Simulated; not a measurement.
The input, for the program:

```yaml
crystal:
  periodic: [false, false, false]
  atoms:
    - {symbol: In, position_ang: [0.000000, -0.018148, 0.009069]}
    - {symbol: H, position_ang: [0.000000, 2.333691, -0.059919]}
    - {symbol: H, position_ang: [0.000000, -0.218751, -2.650376]}
    - {symbol: H, position_ang: [0.000000, -0.047694, 1.677191]}
basis:
  gaussian: {orbitals: def2-SVP}
total_charge: 1
magnetization: {spin_polarized: false, initial_magnetization: 1}
correlation: {method: bccd_t, electrons: outside_noble_gas}
scf: {lower_state_search: off}
```

```sh
$ dft run in.yaml --threads 1 --pin off --events-out ev --progress --plain --max-ram 2393MiB
```

Output:

```
these checks for a lower state are left out or cut short: stability, starts, cluster_reference, orbital_swaps, neighbouring_geometries, increment
492 factors; integrals over basis functions are off by at most 6.8e-4 eV
mean field evaluation 1: about -5182.0311 eV, gradient 7.7e0 eV
mean field evaluation 2: about -5182.0467 eV, gradient 7.7e0 eV
mean field evaluation 4: about -5182.9071 eV, gradient 2.4e0 eV
mean field evaluation 8: about -5183.4076 eV, gradient 1.1e0 eV
mean field evaluation 16: about -5183.4513 eV, gradient 4.3e-6 eV
mean field -5183.45132123 eV, -190.4883225855 hartree, gradient 4.3e-6 eV, S^2 0.750000; 0 other end points of the search recorded, 0 dependent functions left out
9 core orbitals not correlated: weight in the atoms' cores, before any rotation towards them, 0.996 or more for the frozen orbitals, at most 0.002 for the correlated occupied ones
reference -5183.45132123 eV, -190.4883225855 hartree; 3, 2 occupied and 29, 30 virtual orbitals, 492 factors
second order -1.58015295 eV of doubles, -0.00994379 eV of singles
cycle   1  -2.04497446 eV  change   -4.5e-1 eV  update   9.6e-2
cycle   2  -2.44424693 eV  change   -4.0e-1 eV  update   5.7e-2
cycle   3  -2.46536323 eV  change   -2.1e-2 eV  update   2.0e-2
cycle   4  -2.47493983 eV  change   -9.6e-3 eV  update   1.3e-2
cycle   5  -2.49042867 eV  change   -1.5e-2 eV  update   9.4e-3
cycle   6  -2.49031301 eV  change    1.2e-4 eV  update   7.3e-3
cycle   7  -2.48948271 eV  change    8.3e-4 eV  update   6.1e-3
cycle   8  -2.50399799 eV  change   -1.5e-2 eV  update   5.0e-3
cycle   9  -2.49608702 eV  change    7.9e-3 eV  update   3.0e-3
cycle  10  -2.49352972 eV  change    2.6e-3 eV  update   1.7e-3
cycle  11  -2.49261303 eV  change    9.2e-4 eV  update   9.2e-4
cycle  12  -2.49306111 eV  change   -4.5e-4 eV  update   6.1e-4
cycle  13  -2.49349056 eV  change   -4.3e-4 eV  update   3.9e-4
cycle  14  -2.49269851 eV  change    7.9e-4 eV  update   2.3e-4
cycle  15  -2.49283019 eV  change   -1.3e-4 eV  update   1.7e-4
cycle  16  -2.49241514 eV  change    4.2e-4 eV  update   1.4e-4
cycle  17  -2.49263429 eV  change   -2.2e-4 eV  update   1.0e-4
cycle  18  -2.49246622 eV  change    1.7e-4 eV  update   4.9e-5
cycle  19  -2.49242103 eV  change    4.5e-5 eV  update   2.4e-5
cycle  20  -2.49243359 eV  change   -1.3e-5 eV  update   1.3e-5
cycle  21  -2.49243646 eV  change   -2.9e-6 eV  update   3.9e-6
perturbative correction -0.06320577 eV, -0.0023227690 hartree
Total energy: -5186.00696345 eV, -190.5822407050 hartree
Checks for a lower state left out: stability, starts, cluster_reference, orbital_swaps, neighbouring_geometries, increment
```

Ran on 1 thread of Intel Xeon 6975P-C, shared host: 0.75 s wall, 0.22 GiB peak host memory.
